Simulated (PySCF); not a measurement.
**BSiH3 (SMILES B[SiH]): UCCSD(T)/STO-3G**

Aim: the energy change on altering one bond length of BSiH3 at UCCSD(T)/STO-3G, from 2 runs. 

The calculation is run with PySCF 2.14.0.

8 further runs of the same task are left out: 8 set aside as unsound or not needed.

## (1) The molecule

BSiH3: 5 atoms, total charge 0, spin state triplet. As SMILES, `B[SiH]`. The shape is that of a GFN2-xTB optimisation.

Bond lengths: B1–Si2 1.878 Å, B1–H3 1.179 Å, B1–H4 1.176 Å, Si2–H5 1.476 Å. Angles: B1–Si2–H5 134.9°, Si2–B1–H3 120.6°, Si2–B1–H4 121.0°, H3–B1–H4 118.4°.

## (2) The energy at UCCSD(T)/STO-3G

The input, geometry.xyz:

```xyz
5
BH3Si
B     -0.206730    -0.708170     0.126670
Si     0.760780     0.829450    -0.350440
H     -1.303690    -0.620750     0.549520
H      0.263590    -1.779740     0.010050
H      0.486040     2.279200    -0.335800
```

The input, run.py:

```python
from pyscf import gto, scf, cc

mol = gto.Mole()
mol.atom = 'geometry.xyz'
mol.basis = 'sto-3g'
mol.spin = 2
mol.verbose = 3
mol.max_memory = 1860
mol.build()

mf = scf.UHF(mol)
mf.conv_tol = 1e-10
mf.kernel()
if not mf.converged:
    mf = mf.newton().run(mf.mo_coeff, mf.mo_occ)

mycc = cc.CCSD(mf, frozen=6)
mycc.kernel()
e_t = mycc.ccsd_t()
etot = mycc.e_tot + e_t
print('Final energy', etot)
```

Started as:

```console
$ OMP_NUM_THREADS=1 python run.py
```

The program printed:

```text
WARN: HOMO -0.0280457781080502 >= LUMO -0.0338678493096932

converged SCF energy = -311.594368010742  <S^2> = 2.0036859  2S+1 = 3.0024562
E(UCCSD) = -311.6792159348677  E_corr = -0.08484792412533816
UCCSD(T) correction = -0.000999100543096133
Final energy -311.68021503541075
```

Run time: 0.78 s. Hardware: 1 thread of Arm Neoverse V1, shared host; peak memory 0.1 GiB.

## (3) The distorted shape, same level

The input, run.py:

```python
from pyscf import gto, scf, cc

mol = gto.Mole()
mol.atom = '''
B       -0.582999       0.149116       0.219969
Si       0.384511       1.686736      -0.257141
H       -1.679959       0.236536       0.642819
H        0.263590      -1.779740       0.010050
H        0.109771       3.136486      -0.242501
'''
mol.basis = 'sto-3g'
mol.verbose = 3
mol.spin = 2
mol.max_memory = 1860
mol.charge = 0
mol.build()

calc0 = scf.UHF(mol)
calc0.conv_tol = 1e-10
calc0.kernel()
if not calc0.converged:
    calc0 = calc0.newton().run(calc0.mo_coeff, calc0.mo_occ)

mycc = cc.CCSD(calc0, frozen=6)
mycc.kernel()
e_t = mycc.ccsd_t()
e_tot = mycc.e_tot + e_t
print('E(%s) = %.9f' % ('CCSD(T)', e_tot))
```

Started as:

```console
$ OMP_NUM_THREADS=1 python run.py
```

The program printed:

```text
WARN: HOMO -0.0266997771689131 >= LUMO -0.0274946585645369

converged SCF energy = -311.383954275255  <S^2> = 2.0057804  2S+1 = 3.0038511
E(UCCSD) = -311.5308395265038  E_corr = -0.1468852512491528
UCCSD(T) correction = -0.00263298217942285
E(CCSD(T)) = -311.533472509
```

It took 0.84 s on 1 thread of Arm Neoverse V1, shared host; peak memory 0.1 GiB.

## (4) Outcome

Level: UCCSD(T)/STO-3G, 6 core orbitals frozen.

| quantity | value |
| --- | --- |
| first shape: total energy | -311.68022 Eh |
| first shape: dipole moment (Hartree–Fock density) | 1.18 D |
| first shape: HOMO energy (Hartree–Fock orbitals) (highest over α and β) | -5.61 eV |
| first shape: LUMO energy (Hartree–Fock orbitals) (lowest over α and β) | 5.82 eV |
| first shape: correlation energy (6 core orbitals frozen) | -85.8 mEh |
| first shape: (T) correction | -1.00 mEh |
| first shape: ⟨S²⟩ of the reference determinant | 2.004 |
| first shape: T1 diagnostic | 0.023 |
| distorted shape: total energy | -311.53347 Eh |
| distorted shape: dipole moment (Hartree–Fock density) | 2.01 D |
| distorted shape: HOMO energy (Hartree–Fock orbitals) (highest over α and β) | -5.96 eV |
| distorted shape: LUMO energy (Hartree–Fock orbitals) (lowest over α and β) | 5.44 eV |
| distorted shape: correlation energy (6 core orbitals frozen) | -149.5 mEh |
| distorted shape: (T) correction | -2.63 mEh |
| distorted shape: ⟨S²⟩ of the reference determinant | 2.006 |
| distorted shape: T1 diagnostic | 0.033 |
| energy change with the B1–H4 bond stretched from 1.176 to 2.117 Å | 3.993 eV |

With the B1–H4 bond stretched from 1.176 to 2.117 Å the energy rises by 3.99 eV (92 kcal/mol). The first shape isn't relaxed at this level, so the change isn't measured from a minimum. The minimal basis adds a large error of its own. Mulliken charges (first shape) of the mean-field density run from -0.15 on H5 to +0.31 on Si2; they depend strongly on the basis. The triples (first shape) make up 1.2 % of the correlation energy. The triples (distorted shape) make up 1.8 % of the correlation energy.
